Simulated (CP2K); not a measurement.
# NO2F (nitryl fluoride) at PM3

Aim: the energy change on altering one bond length of NO2F (nitryl fluoride) at PM3, from 2 runs. 

Program for the calculation: CP2K 2026.2.

3 further runs of the same task are left out: 2 that didn't finish, 1 set aside as unsound or not needed.

### 1 The molecule

NO2F: 4 atoms, total charge 0, spin state singlet. SMILES: `O=[N+]([O-])F`. The coordinates come from a PBE0-D4/def2-TZVP relaxation.

Bond lengths: O1–N2 1.170 Å, N2–O3 1.170 Å, N2–F4 1.442 Å. Angles: O1–N2–O3 135.6°, O1–N2–F4 112.2°, O3–N2–F4 112.2°.

### 2 A single-point energy at PM3

molecule.inp reads:

```
&force_eval
    method QUICKSTEP
    &dft
        &qs
            method PM3
            eps_default 1.0E-10
            &se
                &coulomb
                    cutoff [angstrom] 50
                    rc_range [angstrom] 0
                &end coulomb
                &exchange
                    cutoff [angstrom] 50
                    rc_range [angstrom] 0
                &end exchange
            &end se
        &end qs
        &poisson
            periodic NONE
            poisson_solver ANALYTIC
        &end poisson
        &scf
            scf_guess ATOMIC
            eps_scf 1.0E-07
            max_scf 100
            added_mos 8
            &diagonalization
                algorithm STANDARD
            &end diagonalization
            &mixing
                method DIRECT_P_MIXING
                alpha 0.4
            &end mixing
        &end scf
        &print
            &moments
                periodic F
                reference COM
                max_moment 1
            &end moments
            &mo ON
                energies T
                occupation_numbers T
                ndigits 6
                &each
                    qs_scf 0
                &end each
                add_last NUMERIC
            &end mo
            &hirshfeld OFF
            &end hirshfeld
        &end print
    &end dft
    &subsys
        &cell
            abc 11.2 11.7 12
            periodic NONE
        &end cell
        &coord
            UNIT bohr
            O      0.3558165     0.8880390     2.1169657
            N      0.1506490    -0.1356823     0.1684502
            O      0.9006057    -2.0195125    -0.7122000
            F     -1.4070712     1.2671559    -1.5732159
        &end coord
        &topology
            &center_coordinates
            &end center_coordinates
        &end topology
    &end subsys
&end force_eval

&global
    project_name molecule
    run_type ENERGY
    print_level MEDIUM
&end global
```

On the command line:

```
$ OMP_NUM_THREADS=1 cp2k.psmp -i molecule.inp -o molecule.out
```

The program printed:

```text
CP2K| version string:                                       CP2K version 2026.2
[...]
 GLOBAL| Method name                                                        CP2K
[...]
 GLOBAL| Run type                                                         ENERGY
[...]
 *** WARNING in qs_environment.F:2210 :: More added MOs requested than     ***
 *** available. The full set of unoccupied MOs will be used. Use           ***
 *** 'ADDED_MOS -1' to always use all available MOs and to get rid of this ***
[...]
                             - Atoms:                                          4
[...]
                             - Spherical basis functions:                     16
[...]
 Number of electrons:                                                         24
[...]
     1 P_Mix/Diag. 0.40E+00    0.0     0.64317258       -39.3772651243 -3.94E+01
[...]
    15 DIIS/Diag.  0.34E-07    0.0     0.00000007       -43.5753796353 -2.74E-12
  *** SCF run converged in    15 steps ***
  Core-core repulsion energy [eV]:                           1562.34068396838597
  Core Hamiltonian energy [eV]:                             -2021.10753703994760
  Two-electron integral energy [eV]:                        -1453.95905776099562
  Electronic energy [eV]:                                   -2748.08706592044564
  Total energy [eV]:                                        -1185.74638195205944
  Atomic reference energy [eV]:                              1184.70009371452579
  Heat of formation [kcal/mol]:                               -24.12798185925284
[...]
 SE_DIPOLE| Moment [Debye]          0.21411295      -0.19274574       0.23933475
 SE_DIPOLE| Derivative [a.u.]       0.00000000       0.00000000       0.00000000
 ENERGY| Total FORCE_EVAL ( QS ) energy [hartree]            -43.575379635327380
[...]
```

Run time: 0.24 s. Hardware: 1 thread of Arm Neoverse V2, shared host.

### 3 The distorted shape

calc.inp reads:

```
&GLOBAL
  PROJECT calc
  RUN_TYPE ENERGY
  PRINT_LEVEL MEDIUM
&END GLOBAL

&FORCE_EVAL
  METHOD QS
  &DFT
    CHARGE 0
    MULTIPLICITY 1
    &QS
      METHOD PM3
      EPS_DEFAULT 1.0E-10
      &SE
        &COULOMB
          CUTOFF [angstrom] 50
          RC_RANGE [angstrom] 0
        &END COULOMB
        &EXCHANGE
          CUTOFF [angstrom] 50
          RC_RANGE [angstrom] 0
        &END EXCHANGE
      &END SE
    &END QS
    &POISSON
      PERIODIC NONE
      POISSON_SOLVER ANALYTIC
    &END POISSON
    &SCF
      SCF_GUESS ATOMIC
      EPS_SCF 1.0E-07
      MAX_SCF 100
      ADDED_MOS 8
      &DIAGONALIZATION
        ALGORITHM STANDARD
      &END DIAGONALIZATION
      &MIXING
        METHOD DIRECT_P_MIXING
        ALPHA 0.4
      &END MIXING
    &END SCF
    &PRINT
      &MOMENTS
        PERIODIC F
        REFERENCE COM
        MAX_MOMENT 1
      &END MOMENTS
      &MO ON
        ENERGIES T
        OCCUPATION_NUMBERS T
        NDIGITS 6
        &EACH
          QS_SCF 0
        &END EACH
        ADD_LAST NUMERIC
      &END MO
      &HIRSHFELD OFF
      &END HIRSHFELD
    &END PRINT
  &END DFT
  &SUBSYS
    &CELL
      ABC [angstrom] 11.3 11.9 12.1
      PERIODIC NONE
    &END CELL
    &COORD
      UNIT bohr
      O      0.5895209     0.6775726     2.3782676
      N      0.3843533    -0.3461487     0.4297521
      O      1.1343100    -2.2299789    -0.4508981
      F     -1.4070712     1.2671559    -1.5732159
    &END COORD
    &TOPOLOGY
      &CENTER_COORDINATES
      &END CENTER_COORDINATES
    &END TOPOLOGY
  &END SUBSYS
&END FORCE_EVAL
```

On the command line:

```
$ OMP_NUM_THREADS=1 cp2k.psmp -i calc.inp > calc.out 2>&1
```

The program printed:

```text
CP2K| version string:                                       CP2K version 2026.2
[...]
 GLOBAL| Method name                                                        CP2K
[...]
 GLOBAL| Run type                                                         ENERGY
[...]
 *** WARNING in qs_environment.F:2210 :: More added MOs requested than     ***
 *** available. The full set of unoccupied MOs will be used. Use           ***
 *** 'ADDED_MOS -1' to always use all available MOs and to get rid of this ***
[...]
                             - Atoms:                                          4
[...]
                             - Spherical basis functions:                     16
[...]
 Number of electrons:                                                         24
[...]
     1 P_Mix/Diag. 0.40E+00    0.0     0.65004880       -39.5189363093 -3.95E+01
[...]
    16 DIIS/Diag.  0.85E-07    0.0     0.00000005       -43.5640929224 -7.82E-14
  *** SCF run converged in    16 steps ***
  Core-core repulsion energy [eV]:                           1505.89901980153604
  Core Hamiltonian energy [eV]:                             -2020.37107529145715
  Two-electron integral energy [eV]:                        -1341.93439877054698
  Electronic energy [eV]:                                   -2691.33827467673063
  Total energy [eV]:                                        -1185.43925487519459
  Atomic reference energy [eV]:                              1184.70009371452579
  Heat of formation [kcal/mol]:                               -17.04546265159271
[...]
 SE_DIPOLE| Moment [Debye]         -0.58803790       0.52963972      -0.65753112
 SE_DIPOLE| Derivative [a.u.]       0.00000000       0.00000000       0.00000000
 ENERGY| Total FORCE_EVAL ( QS ) energy [hartree]            -43.564092922439720
[...]
```

Run time: 0.22 s. Hardware: 1 thread of Arm Neoverse V2, shared host.

### 4 Summary of results

At PM3:

```
                                                         quantity           value
                                        first shape: total energy    -43.57538 Eh
                                       first shape: dipole moment          0.37 D
                                         first shape: HOMO energy       -13.60 eV
                                         first shape: LUMO energy        -0.59 eV
                                       first shape: HOMO–LUMO gap        13.01 eV
                                   first shape: heat of formation  -24.1 kcal/mol
                                    distorted shape: total energy    -43.56409 Eh
                                   distorted shape: dipole moment          1.03 D
                                     distorted shape: HOMO energy       -13.42 eV
                                     distorted shape: LUMO energy        -1.31 eV
                                   distorted shape: HOMO–LUMO gap        12.11 eV
                               distorted shape: heat of formation  -17.0 kcal/mol
energy change with the N2–F4 bond stretched from 1.442 to 1.659 Å        0.307 eV
```

What this shows: With the N2–F4 bond stretched from 1.442 to 1.659 Å the energy rises by 0.31 eV (29.6 kJ/mol). The first shape isn't relaxed at this level, so the change isn't measured from a minimum.
